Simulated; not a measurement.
Job for the program: R-r2SCAN/def2-TZVPPD on CH4O (SMILES CO) with ghost functions, monomers drawn apart or pushed together. Files ending in .json are basis or fitting sets from the Basis Set Exchange.

Input:
```yaml
crystal:
  periodic: [false, false, false]
  atoms:
    - {symbol: C, position_ang: [-0.06289605, 0.09151950, 0.18393658]}
    - {symbol: O, position_ang: [-0.99763197, 0.34782817, 1.23622151]}
    - {symbol: H, position_ang: [-0.10074025, -0.95065651, -0.14280775]}
    - {symbol: H, position_ang: [0.92528051, 0.29589392, 0.59031464]}
    - {symbol: H, position_ang: [-0.23885687, 0.75136112, -0.66895246]}
    - {symbol: H, position_ang: [-1.88981927, 0.16802778, 0.92249143]}
basis:
  gaussian:
    orbitals: def2-TZVPPD.json
    ghost_atoms:
      - {symbol: O, position_ang: [0.18630403, -1.17211053, 4.11046494]}
      - {symbol: Si, position_ang: [1.28082838, -0.37793608, 5.03950608]}
      - {symbol: H, position_ang: [-0.23460349, -0.68124236, 3.38079907]}
      - {symbol: H, position_ang: [2.37093977, 0.21896257, 4.22088859]}
      - {symbol: H, position_ang: [1.86325948, -1.37198556, 5.96662179]}
      - {symbol: H, position_ang: [0.66787574, 0.72124340, 5.82945387]}
hamiltonian:
  xc: {name: r2SCAN}
scf: {lower_state_search: off}
```

The log:

```
WARN dft: RAYON_NUM_THREADS=1 ignored (pool sized by the plan → 1); use --threads N
Functional definition: r2SCAN
these checks for a lower state are left out or cut short: stability, starts, cluster_reference, orbital_swaps, neighbouring_geometries, increment
integrals: 0.23 GiB planned
1286 factors; their error is unknown
mean field: 1.61 GiB planned
mean field evaluation 1: about -3142.7809 eV, gradient 5.5e1 eV
mean field evaluation 2: about -3133.5845 eV, gradient 8.8e1 eV
mean field evaluation 4: about -3148.5351 eV, gradient 4.4e0 eV
mean field evaluation 8: about -3148.5757 eV, gradient 2.8e-2 eV
mean field evaluation 16: about -3148.5546 eV, gradient 1.0e-5 eV
mean field -3148.55455626 eV, -115.7072457755 hartree, gradient 2.7e-6 eV, S^2 0.000000; 0 other end points of the search recorded, 0 dependent functions left out
reference -3148.55456909 eV, -115.7072462470 hartree; 9, 9 occupied and 292, 292 virtual orbitals, 1286 factors
Total energy: -3148.55456909 eV, -115.7072462470 hartree
Checks for a lower state left out: stability, starts, cluster_reference, orbital_swaps, neighbouring_geometries, increment
```

Self-consistency was reached.

Cost: about 5 core-seconds (a rough figure).
